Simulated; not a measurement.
For Si (R-3, No. 148; start mp-571520; another form than the element's usual one), PBE (PAW) gives:

| Item | Value |
|---|---|
| lattice constant a | 9.444 Å |
| lattice parameter c | 5.663 Å |

What does PBE-D3(BJ) (PAW) give for the same quantities?


- lattice constant a: 9.340 Å (decreases by 1.1 %)
- lattice parameter c: 5.576 Å (decreases by 1.5 %)

Changes are worked out from the printed values.

Unless a cell is named, each level is at its own relaxed cell (PBE 18.22, PBE-D3(BJ) 17.55 Å³/atom).

Caveats: the relaxation could not lower the start's symmetry, so the cell can be a saddle point above a distorted one (PBE, PBE-D3(BJ)). The program's density-functional and Hartree–Fock values are scalar-relativistic unless marked +SOC, with PAW data made under PBE.

A start named mp-… is a Materials Project structure, which can be a computed phase never made.
